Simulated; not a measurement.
System: SiHF (charge 0, singlet). SMILES: F[SiH]
Coordinates optimised at B3LYP-D3(BJ)/def2-TZVP:
```xyz
3

Si    -0.2468    -0.3148     0.4521
H     -0.9813    -1.2112    -0.5591
F      0.4929     0.6243    -0.6411
```

Wanted: enthalpy of formation at 298 K, in kcal/mol. Set-up: no dispersion term unless named; non-relativistic; spin-orbit terms left out; UHF or UKS for open shells. First-principles rows: single points at B3LYP-D3(BJ) geometries, with unscaled harmonic terms from B3LYP/6-31G* at its own minima, enthalpies of formation by atomisation with measured atoms.

| species | coefficient | E at B3LYP/STO-3G, Eh | E at PBE0/def2-TZVPD, Eh | H(298 K) - E, kcal/mol |
|---|---|---|---|---|
| F[SiH] (SiHF) | +1 | -385.06675 | -389.76444 | 7.75 |
| F atom | -1 | -98.26898 | -99.67703 | - |
| H atom | -1 | -0.46753 | -0.50104 | - |
| Si atom | -1 | -285.94209 | -289.24952 | - |

The atoms take no thermal term, since their enthalpies of formation at 0 K are used: the result is the sum of coefficient times E, plus the molecule's thermal term, plus number times (enthalpy of formation minus H(298) - H(0)) over the atoms. Measured values of the atoms (G2/97 table in ASE), kcal/mol:

```tsv
atom	number	enthalpy of formation of the gas at 0 K	H(298) - H(0) of the element's standard state
F	1	18.47	1.05
H	1	51.63	1.01
Si	1	106.60	0.76
```

 1 Eh = 627.5095 kcal/mol.

Task: Work the quantity out at each level.

Result: 
- B3LYP/STO-3G: the sum of coefficient times E is -0.38815 Eh, or -243.57 kcal/mol; the thermal terms add 7.75; the atoms' measured terms add 173.88. Result: -61.9 kcal/mol.
- PBE0/def2-TZVPD: the sum of coefficient times E is -0.33685 Eh, or -211.38 kcal/mol; the thermal terms add 7.75; the atoms' measured terms add 173.88. Result: -29.7 kcal/mol.
